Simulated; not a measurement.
# Nudged elastic band run: FH₅SSi

Input file:

```yaml
crystal:
  periodic: [false, false, false]
  atoms:
    - { symbol: Si, position_ang: [0.377922, 0.091809, -0.161629] }
    - { symbol: H, position_ang: [0.496961, 0.182242, 1.315649] }
    - { symbol: H, position_ang: [1.720003, -0.133085, -0.765684] }
    - { symbol: H, position_ang: [-0.247176, 1.30745, -0.738645] }
    - { symbol: F, position_ang: [-0.540358, -1.211145, -0.53953] }
    - { symbol: S, position_ang: [-3.055875, 0.1353, 1.210825] }
    - { symbol: H, position_ang: [-2.612206, -0.808112, 0.348741] }
    - { symbol: H, position_ang: [-2.574771, -0.543261, 2.277973] }
basis:
  gaussian: { orbitals: def2-SVP }
hamiltonian:
  xc: b3lyp
  dispersion: d4
neb:
  order_check: false
  images: 5
  f_tol: 0.05
  max_iterations: 60
  final_atoms:
    - { symbol: Si, position_ang: [-0.49004843, -0.04117221, -0.69426279] }
    - { symbol: H, position_ang: [-0.19464823, 0.4616633, 3.25500554] }
    - { symbol: H, position_ang: [0.48179294, -0.8879122, 0.04023506] }
    - { symbol: H, position_ang: [-0.14477136, 1.40029941, -0.67806409] }
    - { symbol: F, position_ang: [-0.48697659, -0.55532364, -2.23834142] }
    - { symbol: S, position_ang: [-2.44201383, -0.18153693, 0.17627821] }
    - { symbol: H, position_ang: [-2.40051647, -1.52596976, 0.33334676] }
    - { symbol: H, position_ang: [-0.75831803, 0.35115003, 2.75350273] }
  initial_path:
    images:
      - { positions_ang: [[0.377922, 0.091809, -0.161629], [0.496961, 0.182242, 1.315649], [1.720003, -0.133085, -0.765684], [-0.247176, 1.30745, -0.738645], [-0.540358, -1.211145, -0.53953], [-3.055875, 0.1353, 1.210825], [-2.612206, -0.808112, 0.348741], [-2.574771, -0.543261, 2.277973]] }
      - { positions_ang: [[0.25481637, 0.05902672, -0.10202773], [0.32148835, 0.11850506, 1.48602365], [1.61175955, -0.09469426, -0.65711669], [-0.38422409, 1.26879215, -0.65294717], [-0.60699244, -1.23964117, -0.53632902], [-2.81778406, 0.09447163, 1.05509673], [-2.77078742, -0.82283676, 0.2106953], [-2.04377626, -0.36242538, 2.14430494]] }
      - { positions_ang: [[0.13171074, 0.02624443, -0.04242645], [0.14601571, 0.05476813, 1.6563983], [1.5035161, -0.05630353, -0.54854938], [-0.52127217, 1.23013431, -0.56724934], [-0.67362689, -1.26813734, -0.53312805], [-2.57969312, 0.05364326, 0.89936845], [-2.92936885, -0.83756151, 0.07264959], [-1.51278152, -0.18158975, 2.01063687]] }
      - { positions_ang: [[0.00860511, -0.00653785, 0.01717482], [-0.02945694, -0.00896881, 1.82677294], [1.39527265, -0.01791279, -0.43998207], [-0.65832026, 1.19147646, -0.48155151], [-0.74026133, -1.29663351, -0.52992707], [-2.34160218, 0.01281489, 0.74364018], [-3.08795027, -0.85228627, -0.06539611], [-0.98178679, -0.00075413, 1.87696881]] }
      - { positions_ang: [[-0.15761274, -0.01808264, -0.21997105], [-0.0845207, 0.14790856, 2.30285047], [1.09077941, -0.30791259, -0.27990969], [-0.48713729, 1.26108411, -0.5470557], [-0.65583308, -1.04953022, -1.09939852], [-2.37507273, -0.05196905, 0.55451952], [-2.85880567, -1.07684743, 0.06751818], [-0.9072972, 0.11654726, 2.16914679]] }
      - { positions_ang: [[-0.32383059, -0.02962743, -0.45711692], [-0.13958447, 0.30478593, 2.77892801], [0.78628618, -0.5979124, -0.11983732], [-0.31595432, 1.33069176, -0.61255989], [-0.57140483, -0.80242693, -1.66886997], [-2.40854328, -0.11675299, 0.36539887], [-2.62966107, -1.30140859, 0.20043247], [-0.83280762, 0.23384864, 2.46132476]] }
      - { positions_ang: [[-0.49004843, -0.04117221, -0.69426279], [-0.19464823, 0.4616633, 3.25500554], [0.48179294, -0.8879122, 0.04023506], [-0.14477136, 1.40029941, -0.67806409], [-0.48697659, -0.55532364, -2.23834142], [-2.44201383, -0.18153693, 0.17627821], [-2.40051647, -1.52596976, 0.33334676], [-0.75831803, 0.35115003, 2.75350273]] }
```

Run as:

```bash
$ dft run input.yaml --threads 1 --pin off --max-ram 2048MiB --backend cpu --events-out ev --progress --plain --runs-dir out
```

Output, in part (warnings, iteration lines, the closing report on the highest movable image, with atoms numbered from 0):

```
NEB end point (image 0): max|allowed force component| = 2.490e-2 eV/Å (the criterion of neb.relax_end_points is 1.000e-2)
NEB end point (image 6): max|allowed force component| = 2.143e-2 eV/Å (the criterion of neb.relax_end_points is 1.000e-2)
NEB iter   1: max|band force component| = 7.941e0 eV/Å  barrier→ = 4.1588 eV  barrier← = 4.4137 eV  Δτ_max = 0.2000 Å  (164 SCF iters)
NEB iter   2: max|band force component| = 4.857e0 eV/Å  barrier→ = 2.7412 eV  barrier← = 2.9962 eV  Δτ_max = 0.2000 Å  (132 SCF iters)
NEB iter   3: max|band force component| = 1.880e0 eV/Å  barrier→ = 2.3123 eV  barrier← = 2.5673 eV  Δτ_max = 0.2000 Å  (130 SCF iters)
NEB iter   4: max|band force component| = 3.519e0 eV/Å  barrier→ = 1.9810 eV  barrier← = 2.2360 eV  Δτ_max = 0.1005 Å  (130 SCF iters)
NEB iter   5: max|band force component| = 7.080e-1 eV/Å  barrier→ = 1.6328 eV  barrier← = 1.8878 eV  Δτ_max = 0.2000 Å  (122 SCF iters)
NEB iter   6: max|band force component| = 5.297e-1 eV/Å  barrier→ = 1.5309 eV  barrier← = 1.7859 eV  Δτ_max = 0.2000 Å  (130 SCF iters)
NEB iter   7: max|band force component| = 7.264e-1 eV/Å  barrier→ = 1.5511 eV  barrier← = 1.8061 eV  Δτ_max = 0.1007 Å  (134 SCF iters)
NEB iter   8: max|band force component| = 6.267e-1 eV/Å  barrier→ = 1.5185 eV  barrier← = 1.7734 eV  Δτ_max = 0.0999 Å  (124 SCF iters)
NEB iter   9: max|band force component| = 1.127e0 eV/Å  barrier→ = 1.5106 eV  barrier← = 1.7655 eV  CI = image 3  Δτ_max = 0.1982 Å  (122 SCF iters)
NEB iter  10: max|band force component| = 8.752e-1 eV/Å  barrier→ = 2.0126 eV  barrier← = 2.2675 eV  CI = image 3  Δτ_max = 0.2000 Å  (128 SCF iters)
NEB iter  11: max|band force component| = 2.100e0 eV/Å  barrier→ = 2.1976 eV  barrier← = 2.4525 eV  CI = image 3  Δτ_max = 0.1003 Å  (130 SCF iters)
NEB iter  12: max|band force component| = 4.984e-1 eV/Å  barrier→ = 2.1377 eV  barrier← = 2.3926 eV  CI = image 3  Δτ_max = 0.1217 Å  (121 SCF iters)
NEB iter  13: max|band force component| = 3.376e-1 eV/Å  barrier→ = 2.1114 eV  barrier← = 2.3664 eV  CI = image 3  Δτ_max = 0.0953 Å  (122 SCF iters)
NEB iter  14: max|band force component| = 2.291e-1 eV/Å  barrier→ = 2.1035 eV  barrier← = 2.3584 eV  CI = image 3  Δτ_max = 0.0539 Å  (117 SCF iters)
NEB iter  15: max|band force component| = 1.903e-1 eV/Å  barrier→ = 2.0925 eV  barrier← = 2.3475 eV  CI = image 3  Δτ_max = 0.0719 Å  (115 SCF iters)
NEB iter  16: max|band force component| = 1.562e-1 eV/Å  barrier→ = 2.0876 eV  barrier← = 2.3426 eV  CI = image 3  Δτ_max = 0.0622 Å  (116 SCF iters)
NEB iter  17: max|band force component| = 1.453e-1 eV/Å  barrier→ = 2.0780 eV  barrier← = 2.3329 eV  CI = image 3  Δτ_max = 0.0589 Å  (118 SCF iters)
NEB iter  18: max|band force component| = 1.255e-1 eV/Å  barrier→ = 2.0681 eV  barrier← = 2.3230 eV  CI = image 3  Δτ_max = 0.0424 Å  (114 SCF iters)
NEB iter  19: max|band force component| = 1.018e-1 eV/Å  barrier→ = 2.0605 eV  barrier← = 2.3154 eV  CI = image 3  Δτ_max = 0.0470 Å  (116 SCF iters)
NEB iter  20: max|band force component| = 8.255e-2 eV/Å  barrier→ = 2.0532 eV  barrier← = 2.3082 eV  CI = image 3  Δτ_max = 0.0634 Å  (115 SCF iters)
NEB iter  21: max|band force component| = 9.991e-2 eV/Å  barrier→ = 2.0450 eV  barrier← = 2.3000 eV  CI = image 3  Δτ_max = 0.0702 Å  (115 SCF iters)
NEB iter  22: max|band force component| = 1.147e-1 eV/Å  barrier→ = 2.0375 eV  barrier← = 2.2925 eV  CI = image 3  Δτ_max = 0.0884 Å  (116 SCF iters)
NEB iter  23: max|band force component| = 8.950e-2 eV/Å  barrier→ = 2.0313 eV  barrier← = 2.2862 eV  CI = image 3  Δτ_max = 0.1109 Å  (115 SCF iters)
NEB iter  24: max|band force component| = 2.585e-1 eV/Å  barrier→ = 2.0333 eV  barrier← = 2.2882 eV  CI = image 3  Δτ_max = 0.0558 Å  (119 SCF iters)
NEB iter  25: max|band force component| = 1.037e-1 eV/Å  barrier→ = 2.0246 eV  barrier← = 2.2795 eV  CI = image 3  Δτ_max = 0.0265 Å  (115 SCF iters)
NEB iter  26: max|band force component| = 6.043e-2 eV/Å  barrier→ = 2.0231 eV  barrier← = 2.2780 eV  CI = image 3  Δτ_max = 0.0232 Å  (110 SCF iters)
NEB iter  27: max|band force component| = 4.620e-2 eV/Å  barrier→ = 2.0227 eV  barrier← = 2.2776 eV  CI = image 3  Δτ_max = 0.0000 Å  (229 SCF iters)
Total energy: -21503.77060446 eV, -790.2489939347 hartree
Atom 0 at    -0.189950     0.031168    -0.104664 Å, force     0.008559    -0.012698     0.046611 eV/Å
Atom 1 at    -0.205327     0.436430     1.523833 Å, force     0.004726     0.003241    -0.009366 eV/Å
Atom 2 at     0.921379    -0.905814     0.221537 Å, force    -0.005839     0.004342     0.004885 eV/Å
Atom 3 at     0.015250     1.456639    -0.452387 Å, force     0.003728     0.010711    -0.011263 eV/Å
Atom 4 at    -0.659327    -0.645748    -1.525439 Å, force    -0.009584    -0.001319    -0.033654 eV/Å
Atom 5 at    -2.582597    -0.158822     0.707046 Å, force     0.008874    -0.004211     0.008346 eV/Å
Atom 6 at    -2.412147    -1.453966     1.066458 Å, force    -0.001685    -0.000220    -0.003456 eV/Å
Atom 7 at    -1.322781     0.261310     1.511317 Å, force    -0.008780     0.000152    -0.002103 eV/Å
Dipole moment:    -0.000803    -0.053530     0.386768 e Å
```

The run converged. Neighbouring images differ by up to 1.8 eV, so the band resolves the path poorly. A vibrational analysis at the climbing image gives one clearly imaginary mode, 1161i cm⁻¹: a first-order saddle point. The orbitals stay closed-shell, which can raise the energy where a bond breaks towards radicals; this wasn't checked here.

Final band (atoms are numbered from 1 in the order of the input):

```
image  path coordinate (Å)  energy (eV)  Si1–H2 (Å)  S6–H8 (Å)  Si1–S6 (Å)
    0                 0.00         0.00        1.48       1.35        3.70
    1                 1.18         0.06        1.49       1.35        3.73
    2                 2.37         0.46        1.49       1.36        3.38
    3                 3.55         2.02        1.68       1.55        2.53
    4                 4.53         0.26        2.34       2.27        2.21
    5                 5.50        -0.22        3.14       2.88        2.15
    6                 6.47        -0.25        3.99       3.12        2.14
```

The run took 5.1 min on 1 thread of Arm Neoverse V1, on a shared host, peak memory 0.17 GiB.
